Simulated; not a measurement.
## Relaxing Be3Os

Computed with DFT PBE, scalar-relativistic, plane waves, PAW. Cutoff 420 eV, Γ-centred k mesh, Gaussian smearing, no spin polarisation in the final step.

The start puts Be3Os on the BiF3 (D0_3) structure type (Fm-3m, No. 225), with Os in place of Bi, Be in place of F, at a guessed volume.

```
CELL_PARAMETERS angstrom
0.00000 2.74123 2.74123
2.74123 0.00000 2.74123
2.74123 2.74123 0.00000
ATOMIC_POSITIONS crystal
Be 0.50000 0.50000 0.50000
Be 0.25000 0.25000 0.25000
Be 0.75000 0.75000 0.75000
Os 0.00000 0.00000 0.00000
```

Cell and atoms relax at zero pressure; the relaxation can't lower the symmetry of the start. After a coarse first stage the cell is made exact in the group found at 0.06 Å.

Energies over the elements count from the elements' standard structures at the same level, with no empirical corrections.

Q: Describe the relaxed structure.

A: It keeps Fm-3m (No. 225). The result has the BiF3 (D0_3) structure. Conventional cell: a = 5.379 Å. Around Be on Wyckoff site b (1 atom of the primitive cell) lie 8 Be at 2.33 Å and 6 Os at 2.69 Å; Be on Wyckoff site c (2 atoms of the primitive cell) is coordinated by 4 Be at 2.33 Å, 4 Os at 2.33 Å and 6 Be at 2.69 Å; Os is coordinated by 8 Be at 2.33 Å and 6 Be at 2.69 Å.

Space group Fm-3m (No. 225). a = 5.379 Å, b = 5.379 Å, c = 5.379 Å, α = 90.00°, β = 90.00°, γ = 90.00°
```json
{"atom": "Be", "site": "4b", "symmetry": "m-3m", "x": "0.5000", "y": "0.0000", "z": "0.0000"}
{"atom": "Be", "site": "8c", "symmetry": "-43m", "x": "0.2500", "y": "0.7500", "z": "0.7500"}
{"atom": "Os", "site": "4a", "symmetry": "m-3m", "x": "0.0000", "y": "0.0000", "z": "0.0000"}
```

Q: What are its volume, energy, density and gap?

A: The volume per atom is 9.73 Å³ and the density is 9.27 g/cm³. The energy over the elements is -0.06 eV/atom. The gap on the 14×14×14 mesh is 0 eV (a metal).

The final run used a 14×14×14 mesh on its 4-atom cell and 0.10 eV smearing. The k mesh leaves about 4 meV/atom of noise in metals. Spin–orbit coupling is left out. A structure relaxed within its symmetry needn't be a true minimum. The steps took of the order of 16 core-seconds in all.

Cost: 3 runs of about 0.26 core-minutes in all, on Arm Neoverse V1 (shared hosts).